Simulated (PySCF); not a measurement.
1,2,2-trimethylaziridine, C₅H₁₁N.
Cartesian coordinates in Å at the PBE0-D3(BJ)/def2-SVP level; atoms count from 1:
```xyz
17
C5H11N angstrom
C      1.703    0.679   -1.082
N      0.684   -0.286   -0.766
C      0.717   -0.960    0.507
C     -0.372    0.006    0.187
C     -1.731   -0.512   -0.219
C     -0.409    1.334    0.910
H      2.539    0.167   -1.584
H      1.303    1.426   -1.785
H      2.122    1.220   -0.209
H      0.533   -2.041    0.500
H      1.467   -0.634    1.243
H     -2.362   -0.707    0.662
H     -2.251    0.224   -0.853
H     -1.627   -1.441   -0.796
H      0.578    1.646    1.278
H     -1.082    1.273    1.778
H     -0.795    2.126    0.248
```

Computed with PySCF at CAM-B3LYP/def2-SVPD, non-relativistic, on one gas-phase PBE0-D3(BJ)/def2-SVP geometry that isn't relaxed in the solvent. The solvent is an IEF-PCM continuum (van der Waals radii × 1.2), and excitations are vertical TDDFT with non-equilibrium linear response and a frozen core. Specific hydrogen bonds and non-electrostatic terms are outside this model.

Gas-phase singlets (H = HOMO, L = LUMO):

```tsv
state	E (eV)	λ (nm)	f	leading configurations
S1	6.416	193	0.008	H→L 91%
S2	7.156	173	0.003	H→L+1 75%
S3	7.321	169	0.007	H→L+2 75%, H→L+3 12%
S4	7.447	166	0.054	H→L+3 62%, H→L+2 10%, H→L+5 9%
S5	7.856	158	0.009	H→L+4 68%
```

Question: What are the lowest 5 singlets in tetrahydrofuran (ε = 7.426)?

Answer: 
| state | E (eV) | λ (nm) | f | leading configurations | change by rank (eV) |
| --- | --- | --- | --- | --- | --- |
| S1 | 6.564 | 189 | 0.011 | H→L 89% | +0.148 |
| S2 | 7.298 | 170 | 0.003 | H→L+1 72%, H→L+3 10% | +0.142 |
| S3 | 7.476 | 166 | 0.003 | H→L+2 77%, H→L+3 9% | +0.155 |
| S4 | 7.569 | 164 | 0.079 | H→L+3 64%, H→L+1 13%, H→L+5 10% | +0.122 |
| S5 | 8.032 | 154 | 0.012 | H→L+4 70% | +0.176 |

Question: How does the list change in acetone (ε = 20.49)?

Answer: 
```tsv
state	E (eV)	λ (nm)	f	leading configurations	change by rank (eV)
S1	6.591	188	0.011	H→L 89%	+0.175
S2	7.330	169	0.002	H→L+1 72%, H→L+3 10%	+0.174
S3	7.506	165	0.003	H→L+2 77%, H→L+3 9%	+0.185
S4	7.599	163	0.077	H→L+3 65%, H→L+1 14%, H→L+5 9%	+0.152
S5	8.072	154	0.013	H→L+4 70%	+0.216
```

Question: The ground-state energy changes by -0.128 eV from gas to acetone. By how much does the total energy of gas-phase S4 change?

Answer: E(S4) = E(S0) + excitation energy, so it changes by -0.128 + 0.152 = +0.024 eV: it isn't lowered at all, while the ground state is. This is the vertical state, with the slow part of the continuum still set for S0.

Question: How do the frontier levels move from gas to acetone?

Answer: 
```
orbital  gas (eV)  solvent (eV)  change (eV)
 LUMO+2      2.27          2.40        +0.13
 LUMO+1      2.05          2.17        +0.12
   LUMO      1.33          1.49        +0.16
   HOMO     -7.82         -7.90        -0.08
 HOMO-1     -9.93         -9.88        +0.05
 HOMO-2    -10.23        -10.19        +0.04
 HOMO-3    -11.25        -11.14        +0.11
```

The HOMO–LUMO gap goes from 9.16 to 9.39 eV.

Rough CPU time on one thread of a shared machine: about 70 s. This is the whole response run at CAM-B3LYP/def2-SVPD in acetone, SCF included.

Timing: 3 timed runs behind this (TDDFT CAM-B3LYP/def2-SVPD; inputs of 17 atoms) took 65 to 76 s of wall time each, on one thread (processor not recorded).
